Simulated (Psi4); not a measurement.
# U-wB97M-V/d-aug-cc-pVDZ (sweep point 5) run of BH2F− (SMILES [BH2-]F)

What is the vertical ionisation energy of BH2F− at U-wB97M-V/d-aug-cc-pVDZ (sweep point 5)? 

Program for the calculation: Psi4 1.11.

## (1) The structure to begin with

The species is BH2F− (4 atoms), meant as a doublet with charge -1. SMILES: `[BH2-]F`. The shape is that of a GFN2-xTB optimisation.

Bond lengths: B1–F2 1.499 Å, B1–H3 1.242 Å, B1–H4 1.242 Å. Angles: F2–B1–H3 108.4°, F2–B1–H4 108.4°, H3–B1–H4 113.0°.

## (2) A single-point energy at U-wB97M-V/d-aug-cc-pVDZ (sweep point 5)

input.inp reads:

```
memory 1600 mb

molecule {
  -1 2
  B     -0.16315895     0.57528932     0.19347016
  F      1.95002729    -0.88594140     1.38509366
  H     -2.15493029    -0.63054492     0.48412894
  H      0.36804306     0.94119699    -2.06267386
  units au
  symmetry c1
}

set basis d-aug-cc-pVDZ
set reference uks
set puream true
set scf_type pk
set dft_radial_points 99
set dft_spherical_points 590
set maxiter 150

result, w = energy("wb97m-v", return_wfn=True)
```

Started as:

```console
$ psi4 -n 1 input.inp input.out
```

input.out:

```text
[...]
  Running in c1 symmetry.
[...]
  Nuclear repulsion =   24.681591592779277
[...]
  Multiplicity = 2
[...]
  Nalpha       = 9
  Nbeta        = 8
[...]
    Number of basis functions: 90
[...]
   @UKS iter   1:  -125.75677567678790   -7.32175e-01   4.66855e-03 ADIIS/DIIS
[...]
   @UKS iter  11:  -125.86226369541696   -7.05367e-07   8.52481e-07 DIIS
[...]
   @S^2 Observed:                7.511881278E-01
[...]
    Orbital Energies [Eh]
    ---------------------
    Alpha Occupied:
       1A    -24.676938     2A     -6.724810     3A     -1.063662
       4A     -0.418770     5A     -0.312821     6A     -0.312593
       7A     -0.284760     8A     -0.184231     9A     -0.014056
    Alpha Virtual:
      10A      0.063429    11A      0.064966    12A      0.071798
      13A      0.074576    14A      0.088767    15A      0.110866
      16A      0.135109    17A      0.135589    18A      0.143359
      19A      0.147156    20A      0.156765    21A      0.160646
      22A      0.165979    23A      0.172097    24A      0.189912
      25A      0.196769    26A      0.199116    27A      0.210171
[...]
  @UKS Final Energy:  -125.86226369541696
   => Energetics <=
    Nuclear Repulsion Energy =             24.6815915927792773
    One-Electron Energy =                -226.3611549827779754
    Two-Electron Energy =                  86.6833575312486602
    DFT Exchange-Correlation Energy =     -10.9363130789394347
    Empirical Dispersion Energy =           0.0000000000000000
    VV10 Nonlocal Energy =                  0.0702552422725084
    Total Energy =                       -125.8622636954169565
[...]
 Multipole Moments:
 ------------------------------------------------------------------------------------
     Multipole            Electronic (a.u.)      Nuclear  (a.u.)        Total (a.u.)
 ------------------------------------------------------------------------------------
 L = 1.  Multiply by 2.5417464519 to convert [e a0] to [Debye]
 Dipole X            :          2.6352500           -1.7653708            0.8698792
 Dipole Y            :         -1.6166270            0.3023381           -1.3142889
 Dipole Z            :          1.6130805           -1.5623787            0.0507018
 Magnitude           :                                                    1.5769007
[...]
```

Wall time 86 s (1 thread of Intel Xeon Platinum 8259CL at 2.50GHz (Skylake/Cascade Lake), shared host); peak memory 0.93 GiB.

## (3) Singlet neutral BH2F at the same level

job.in reads:

```
memory 1600 MB

molecule {
  B     -0.16315895     0.57528932     0.19347016
  F      1.95002729    -0.88594140     1.38509366
  H     -2.15493029    -0.63054492     0.48412894
  H      0.36804306     0.94119699    -2.06267386
  units bohr
  symmetry c1
}

set basis d-aug-cc-pVDZ
set puream true
set scf_type pk
set dft_radial_points 99
set dft_spherical_points 590

energy('wb97m-v')
```

Started as:

```console
$ psi4 -i job.in -o job.out -n 1
```

job.out:

```text
[...]
  Running in c1 symmetry.
[...]
  Nuclear repulsion =   24.681591592779277
[...]
  Multiplicity = 1
[...]
  Nalpha       = 8
  Nbeta        = 8
[...]
    Number of basis functions: 90
[...]
   @RKS iter   1:  -125.79485602197779   -7.70255e-01   3.63218e-03 ADIIS/DIIS
[...]
   @RKS iter   7:  -125.83844897127840   -2.53002e-07   7.91316e-07 DIIS
[...]
    Orbital Energies [Eh]
    ---------------------
    Doubly Occupied:
       1A    -24.925414     2A     -7.021422     3A     -1.303534
       4A     -0.661104     5A     -0.551272     6A     -0.548071
       7A     -0.522802     8A     -0.428959
[...]
  @RKS Final Energy:  -125.83844897127840
   => Energetics <=
    Nuclear Repulsion Energy =             24.6815915927792773
    One-Electron Energy =                -222.3518862123647466
    Two-Electron Energy =                  82.6060185386708952
    DFT Exchange-Correlation Energy =     -10.8416647926330292
    Empirical Dispersion Energy =           0.0000000000000000
    VV10 Nonlocal Energy =                  0.0674919022691945
    Total Energy =                       -125.8384489712783960
[...]
 Multipole Moments:
 ------------------------------------------------------------------------------------
     Multipole            Electronic (a.u.)      Nuclear  (a.u.)        Total (a.u.)
 ------------------------------------------------------------------------------------
 L = 1.  Multiply by 2.5417464519 to convert [e a0] to [Debye]
 Dipole X            :          1.2939461           -1.7653708           -0.4714247
 Dipole Y            :          0.2527769            0.3023381            0.5551150
 Dipole Z            :          1.4380049           -1.5623787           -0.1243738
 Magnitude           :                                                    0.7388253
[...]
```

It took 50 s on 1 thread of Intel Xeon Platinum 8259CL at 2.50GHz (Skylake/Cascade Lake), shared host; peak memory 0.93 GiB.

## (4) Results

Level: U-wB97M-V/d-aug-cc-pVDZ (sweep point 5).

| quantity | value |
| --- | --- |
| doublet BH2F−: total energy | -125.86226 Eh |
| doublet BH2F−: HOMO energy (highest over α and β) | -0.38 eV |
| doublet BH2F−: LUMO energy (lowest over α and β) | 1.73 eV |
| doublet BH2F−: ⟨S²⟩ | 0.751 |
| singlet neutral BH2F: total energy | -125.83845 Eh |
| singlet neutral BH2F: dipole moment | 1.88 D |
| singlet neutral BH2F: HOMO energy | -11.67 eV |
| singlet neutral BH2F: LUMO energy | -0.95 eV |
| singlet neutral BH2F: HOMO–LUMO gap | 10.73 eV |
| vertical detachment energy (to the singlet neutral) | 0.648 eV |

The vertical ionisation energy comes to 0.65 eV (14.9 kcal/mol). 
